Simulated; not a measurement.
## Ligand exchange: PH3 + SiH3(SiH3) → SiH4 + SiH3(PH2)

Species: PH3 (phosphine) `P`, singlet; SiH3(SiH3) (disilane), singlet; SiH4 (silane) `[SiH4]`, singlet; SiH3(PH2), singlet. The partners trade PH2 for SiH3: H–PH2 and Si–SiH3 bonds give way to H–SiH3 and Si–PH2.

Shapes, held fixed at every level: PBE0-D4/def2-TZVP. Programs: an electronic-structure code. The zero-point and thermal change to 298 K, harmonic and unscaled (PBE0-D4/def2-TZVP), is 0.0 kJ/mol.

Q: Estimate ΔH(298 K) of this reaction.

A: The highest level, CCSD(T)/CBS estimate, gives ΔH(298 K) = -18.1 kJ/mol; the levels span -22.8 to -13.8. The column of differences is taken from that level and isn't an error. No measured value is set beside it here. The CBS estimate extrapolates MP2 from def2-TZVPP and def2-QZVPP and adds CCSD(T) − MP2 in the triple-zeta set, cores frozen. Core time is wall time times threads, on shared x86 and Arm servers, and rough.

```json
{"level": "PBE0-D4/def2-TZVPP", "kind": "global hybrid", "ΔH(298 K) (kJ/mol)": "-14.3", "less CCSD(T)/CBS estimate": "+3.8", "core time (sum over the molecules)": "9.4 s"}
{"level": "wB97M-V/def2-TZVPP", "kind": "range-separated hybrid", "ΔH(298 K) (kJ/mol)": "-19.4", "less CCSD(T)/CBS estimate": "-1.3", "core time (sum over the molecules)": "35 s"}
{"level": "wB97X-V/def2-TZVPP", "kind": "range-separated hybrid", "ΔH(298 K) (kJ/mol)": "-16.1", "less CCSD(T)/CBS estimate": "+2.0", "core time (sum over the molecules)": "29 s"}
{"level": "MP2/def2-TZVPP", "kind": "perturbation theory", "ΔH(298 K) (kJ/mol)": "-22.8", "less CCSD(T)/CBS estimate": "-4.7", "core time (sum over the molecules)": "–"}
{"level": "CCSD(T)/def2-SVP", "kind": "coupled cluster or CI", "ΔH(298 K) (kJ/mol)": "-14.0", "less CCSD(T)/CBS estimate": "+4.1", "core time (sum over the molecules)": "4.1 s"}
{"level": "CCSD/def2-SVP", "kind": "coupled cluster or CI", "ΔH(298 K) (kJ/mol)": "-13.8", "less CCSD(T)/CBS estimate": "+4.3", "core time (sum over the molecules)": "–"}
{"level": "CCSD(T)/def2-TZVPP", "kind": "coupled cluster or CI", "ΔH(298 K) (kJ/mol)": "-16.6", "less CCSD(T)/CBS estimate": "+1.5", "core time (sum over the molecules)": "44 s"}
{"level": "CCSD(T)/CBS estimate", "kind": "coupled cluster or CI", "ΔH(298 K) (kJ/mol)": "-18.1", "less CCSD(T)/CBS estimate": "0.0", "core time (sum over the molecules)": "2.3 min"}
```

Wall times with 4 to 8 atoms in the input, where recorded: CCSD(T)/def2-SVP single point (4 runs), 0.15 to 1.1 s each; PBE0-D4/def2-TZVPP single point (4 runs), 0.45 to 2.1 s each; wB97X-V/def2-TZVPP single point (4 runs), 1.9 to 6.5 s each; CCSD(T)/def2-TZVPP single point (4 runs), 1 to 14 s each; wB97M-V/def2-TZVPP single point (4 runs), 2.2 to 7.5 s each; PBE0-D4/def2-TZVP vibrational analysis (4 runs), 8.5 to 87 s each. They ran on 2 threads (processor not recorded). Launch command of the longest: `dft run in.yaml --threads 2 --pin off --events-out ev --progress --plain --max-ram 32768MiB --backend cpu`. This isn't a like-for-like benchmark. The program was a development build.
